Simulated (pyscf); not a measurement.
Thermochemistry of product channels of H₃Si–NH–NH–SiH₃ (SMILES [SiH3]NN[SiH3]) on the singlet surface, in eV, from ωB97M-D3(BJ)/def2-TZVP energies (ideal gas, 1 atm, RRHO with modes under 100 cm⁻¹ raised to 100, one conformer, R ln 2 for chiral ones without a mode under 150 cm⁻¹). Structures and frequencies: ωB97X-D3(BJ)/def2-SVP in PySCF.

```
products                                                        ΔE  ΔH(298 K)  ΔG(298 K)  ΔG(600 K)
-----------------------------------------------------------  -----  ---------  ---------  ---------
H₃Si–N=N–SiH₃ (SMILES [SiH3]N=N[SiH3]) + H₂ (SMILES [H][H])  +2.51      +2.19      +1.81      +1.41
H₂N–SiH₂–NH–SiH₃ (SMILES N[SiH2]N[SiH3])                     -2.62      -2.56      -2.57      -2.59
```

These are energies of the channels, which say nothing of barriers. H₃Si–N=N–SiH₃ is the cis isomer here; the trans one was not computed. Its restricted solution, used for the first row, is unstable towards spin polarisation, so that row is less safe than the second.
